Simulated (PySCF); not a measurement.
CH3F, triplet, at the geometry of the source list (a higher spin typed on purpose: for a closed-shell molecule this is an excited state). Base run: R2SCAN/def2-SVP run with PySCF.

PySCF was given this input:
```python
from pyscf import gto, scf, dft

mol = gto.M(
    atom='''
C    -0.06860000    0.01030000    0.00720000
F     1.27240000   -0.19110000   -0.13290000
H    -0.32610000   -0.14440000    1.05580000
H    -0.29090000    1.03300000   -0.30030000
H    -0.58680000   -0.70780000   -0.62980000
''',
    basis='def2-svp',
    spin=2,
    verbose=4,
)

mf = dft.UKS(mol)
mf.xc = 'r2scan'
mf.kernel()
```

Variants of this job, named by their change:

```csv
change,ΔE vs base (µEh),SCF cycles,<S^2>,outcome
base,0.0,19,2.004,converged
conv_tol = 1e-7,0.0,17,2.004,converged
init_guess = 1e,0.0,22,2.004,converged
diis = off; damp = 0.6 (with mf.diis_start_cycle = 200; with mf.max_cycle = 150),0.0,103,2.004,converged
conv_tol_grad = 1e-7,0.0,23,2.004,converged
solver = newton,0.0,-,2.004,converged
diis_space = 12,0.0,19,2.004,converged
diis_space = 4,0.0,23,2.004,converged
diis = off; damp = 0.3 (with mf.diis_start_cycle = 200; with mf.max_cycle = 150),-,150,-,not converged
damp = 0.5; diis_start_cycle = 5,0.0,21,2.004,converged
level_shift = 0.3 (with mf.max_cycle = 100),-,100,-,not converged
DIIS = ADIIS,-,50,-,not converged
conv_tol = 1e-12,0.0,23,2.004,converged
```

Open shells are given as the SCF converged; they aren't shown to be the lowest states, and a large step between rows can be another state.
